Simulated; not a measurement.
Results of rVV10 (plane waves, PAW) for 1T (CdI2-type) HfTe2 (structure not from a measured cell).

Run with plane-wave cutoff 500 eV, scalar-relativistic PAW data made under PBE.

Computed at the level's own relaxed cell.

Problem. Give the computed equilibrium volume per atom, lattice constant a and c axis length.

Solution. 
- equilibrium volume per atom: 31.34 Å³/atom
- lattice constant a: 4.012 Å
- c axis length: 6.745 Å

Note: the relaxation could not lower the start's symmetry, so the cell can be a saddle point above a distorted one.

Spin–orbit coupling is not included.

The computed numbers hold no vibrational or temperature effects.

Computing time: very roughly 3 core-minutes.
